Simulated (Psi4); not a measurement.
# BSiH5 (boranylsilane) at OMP2/def2-TZVP (density fitting for correlation)

What is the vertical singlet–triplet gap of BSiH5 (boranylsilane) at OMP2/def2-TZVP (density fitting for correlation)? 

The results are computed with Psi4 1.11.

### 1 The molecule

BSiH5 has 7 atoms, charge 0, and is taken as a singlet. As SMILES, `B[SiH3]`. The shape is that of a PBE0-D4/def2-TZVP optimisation.

Bond lengths: B1–Si2 2.010 Å, B1–H3 1.196 Å, B1–H4 1.195 Å, Si2–H5 1.492 Å, Si2–H6 1.492 Å, Si2–H7 1.487 Å. Angles: B1–Si2–H5 108.8°, B1–Si2–H6 108.8°, B1–Si2–H7 115.1°, Si2–B1–H3 118.9°, Si2–B1–H4 123.6°, H5–Si2–H6 107.3°, H5–Si2–H7 108.3°, H6–Si2–H7 108.3°, H3–B1–H4 117.5°.

### 2 The energy at OMP2/def2-TZVP (density fitting for correlation)

File bh5si.xyz:

```xyz
7
BH5Si
B     -0.043200    -1.189000     0.204300
Si     0.089100     0.785300    -0.148500
H     -1.126000    -1.690600     0.290100
H      0.906400    -1.902500     0.335400
H     -0.616000     1.093400    -1.427200
H     -0.623600     1.516700     0.939600
H      1.474500     1.318800    -0.239500
```

File bh5si_ase.py:

```python
import numpy as np
from ase.calculators.psi4 import Psi4
from ase.io import read

mol = read('bh5si.xyz')
calc = Psi4(atoms=mol, method='omp2', basis='def2-TZVP', memory='1600MB', num_threads=1, charge=0, multiplicity=1, label='calc', reference='rhf')
calc.psi4.set_options({'puream': True, 'e_convergence': 1e-09, 'd_convergence': 1e-08, 'scf_type': 'pk', 'num_frozen_docc': 6})
mol.calc = calc

print(f'energy: {mol.get_potential_energy():.6f} eV')
```

The run is started by

```console
python bh5si_ase.py
```

calc.dat:

```text
[...]
  Running in c1 symmetry.
[...]
  Nuclear repulsion =   47.564448936710967
[...]
  Multiplicity = 1
[...]
  Nalpha       = 12
  Nbeta        = 12
[...]
    Number of basis functions: 98
[...]
   @RHF iter   1:  -316.45356234833974   -8.01677e-01   2.19477e-03 ADIIS/DIIS
[...]
   @RHF iter  10:  -316.50068584349737   -2.84217e-12   2.89291e-09 DIIS
[...]
    Orbital Energies [Eh]
    ---------------------
    Doubly Occupied:
       1A    -68.757312     2A     -7.616514     3A     -6.109566
       4A     -4.215797     5A     -4.215642     6A     -4.215384
       7A     -0.748073     8A     -0.654228     9A     -0.514262
      10A     -0.478726    11A     -0.466553    12A     -0.419309
[...]
  @RHF Final Energy:  -316.50068584349737
   => Energetics <=
    Nuclear Repulsion Energy =             47.5644489367109671
    One-Electron Energy =                -531.3075382843132957
    Two-Electron Energy =                 167.2424035041049706
    Total Energy =                       -316.5006858434973651
[...]
 Multipole Moments:
 ------------------------------------------------------------------------------------
     Multipole            Electronic (a.u.)      Nuclear  (a.u.)        Total (a.u.)
 ------------------------------------------------------------------------------------
 L = 1.  Multiply by 2.5417464519 to convert [e a0] to [Debye]
 Dipole X            :          0.1449608           -0.1158999            0.0290609
 Dipole Y            :         -0.8688731            0.6794414           -0.1894317
 Dipole Z            :          0.1561081           -0.1220477            0.0340605
 Magnitude           :                                                    0.1946510
[...]
	Warning: cc_lambda option is changed to TRUE
	For this residual convergence, default PCG convergence is:     1.00e-07
[...]
	DF-MP2 Total Energy (a.u.)         :  -316.71915703851823
[...]
	DF-MP2 Total Energy (a.u.)         :  -316.72141500077328
[...]
	DF-OMP2 Total Energy (a.u.)        :  -316.72141500077157
[...]
```

On the terminal:

```text
energy: -8618.428686 eV
```

It took 18 s on 1 thread of Intel Xeon Platinum 8488C (Sapphire Rapids), shared host; peak memory 0.39 GiB.

### 3 The triplet at the same level

File job.json:

```json
{
  "schema_name": "qcschema_input",
  "schema_version": 1,
  "molecule": {
    "schema_name": "qcschema_molecule",
    "schema_version": 2,
    "symbols": ["B", "Si", "H", "H", "H", "H", "H"],
    "geometry": [-0.08163617, -2.24688436, 0.38607105, 0.1683746, 1.48400193, -0.28062433, -2.12783162, -3.19477099, 0.54820955, 1.71284776, -3.59520395, 0.63381414, -1.16407129, 2.06622654, -2.69701713, -1.17843321, 2.86614761, 1.77558667, 2.78640117, 2.49217081, -0.45258941],
    "molecular_charge": 0,
    "molecular_multiplicity": 3,
    "fix_symmetry": "c1",
    "fix_com": true,
    "fix_orientation": true
  },
  "driver": "energy",
  "model": {
    "method": "omp2",
    "basis": "def2-TZVP"
  },
  "keywords": {
    "reference": "uhf",
    "puream": true,
    "e_convergence": 1e-09,
    "d_convergence": 1e-08,
    "scf_type": "pk",
    "num_frozen_docc": 6,
    "maxiter": 200
  }
}
```

The run is started by

```console
psi4 --qcschema job.json -n 1 --memory 1600MB
```

stdout:

```text
[...]
  Running in c1 symmetry.
[...]
  Nuclear repulsion =   47.564448940982651
[...]
  Multiplicity = 3
[...]
  Nalpha       = 13
  Nbeta        = 11
[...]
    Number of basis functions: 98
[...]
   @UHF iter   1:  -316.31447616825324   -6.62591e-01   2.44606e-03 DIIS/ADIIS
[...]
   @UHF iter  15:  -316.38112966020401   -1.34150e-11   8.11346e-09 DIIS
[...]
   @S^2 Observed:                2.012566004E+00
[...]
    Orbital Energies [Eh]
    ---------------------
    Alpha Occupied:
       1A    -68.835395     2A     -7.597585     3A     -6.182825
       4A     -4.295585     5A     -4.286831     6A     -4.286411
       7A     -0.826504     8A     -0.683466     9A     -0.533368
      10A     -0.526424    11A     -0.495595    12A     -0.481031
      13A     -0.291236
    Alpha Virtual:
      14A      0.121536    15A      0.123601    16A      0.139283
      17A      0.147612    18A      0.171264    19A      0.190261
      20A      0.220418    21A      0.233618    22A      0.250343
      23A      0.272587    24A      0.283724    25A      0.295341
[...]
  @UHF Final Energy:  -316.38112966020401
   => Energetics <=
    Nuclear Repulsion Energy =             47.5644489409826505
    One-Electron Energy =                -530.3268036322410808
    Two-Electron Energy =                 166.3812250310544414
    Total Energy =                       -316.3811296602040102
  UHF NO Occupations:
  HONO-2 :   11  A 1.9966002
  HONO-1 :   12  A 1.0000000
[...]
 Multipole Moments:
 ------------------------------------------------------------------------------------
     Multipole            Electronic (a.u.)      Nuclear  (a.u.)        Total (a.u.)
 ------------------------------------------------------------------------------------
 L = 1.  Multiply by 2.5417464519 to convert [e a0] to [Debye]
 Dipole X            :         -1.8903266            1.9779764            0.0876498
 Dipole Y            :         -9.4123819           10.1761752            0.7637933
 Dipole Z            :          2.0540766           -2.1903815           -0.1363049
 Magnitude           :                                                    0.7807956
[...]
	Warning: cc_lambda option is changed to TRUE
	For this residual convergence, default PCG convergence is:     1.00e-07
[...]
	DF-SCS-MP2 Total Energy (a.u.)     :  -316.60060492756725
	DF-SOS-MP2 Total Energy (a.u.)     :  -316.60682349200368
[...]
	DF-SCS-OMP2 Total Energy (a.u.)    :  -316.60383974390720
	DF-SOS-OMP2 Total Energy (a.u.)    :  -316.59215312750018
	DF-SCS(N)-OMP2 Total Energy (a.u.) :  -316.43947346962392
[...]
	DF-OMP2 Total Energy (a.u.)        :  -316.59148214464864
[...]
```

The result, in JSON:

```text
{
 "driver": "energy",
 "model": {
  "method": "omp2",
  "basis": "def2-TZVP"
 },
 "success": true,
 "return_result": -316.59148214464864,
 "properties": {
  "calcinfo_nbasis": 98,
  "calcinfo_nmo": 98,
  "calcinfo_nalpha": 13,
  "calcinfo_nbeta": 11,
  "calcinfo_natom": 7,
  "nuclear_repulsion_energy": 47.56444894098265,
  "return_energy": -316.59148214464864,
  "scf_one_electron_energy": -530.3268036322411,
  "scf_two_electron_energy": 166.38122503105444,
  "scf_dipole_moment": [0.08764979467267708, 0.7637933200311764, -0.13630493575511382],
  "scf_total_energy": -316.381129660204,
  "scf_iterations": 15,
  "mp2_same_spin_correlation_energy": -0.03342749864440096,
  "mp2_opposite_spin_correlation_energy": -0.17361063984589103,
  "mp2_singles_energy": 0.0,
  "mp2_doubles_energy": -0.207038138490292,
  "mp2_correlation_energy": -0.2070381384903044,
  "mp2_total_energy": -316.5881677986943
 }
}
```

Run time: 38 s. Hardware: 1 thread of Intel Xeon Platinum 8488C (Sapphire Rapids), shared host; peak memory 0.38 GiB.

### 4 Outcome

Level: OMP2/def2-TZVP (density fitting for correlation), 6 core orbitals frozen.

```
                                                           quantity          value
                                              singlet: total energy  -316.72142 Eh
                       singlet: HOMO energy (Hartree–Fock orbitals)      -11.41 eV
                       singlet: LUMO energy (Hartree–Fock orbitals)        1.06 eV
                     singlet: HOMO–LUMO gap (Hartree–Fock orbitals)       12.47 eV
               singlet: correlation energy (6 core orbitals frozen)     -220.7 mEh
                                              triplet: total energy  -316.59148 Eh
triplet: HOMO energy (Hartree–Fock orbitals) (highest over α and β)       -7.92 eV
 triplet: LUMO energy (Hartree–Fock orbitals) (lowest over α and β)       -1.53 eV
               triplet: correlation energy (6 core orbitals frozen)     -210.4 mEh
                         triplet: ⟨S²⟩ of the reference determinant          2.013
                   vertical energy of the triplet above the singlet       3.536 eV
```

**Reading.** At this shape the triplet lies 3.54 eV (82 kcal/mol) above the singlet.
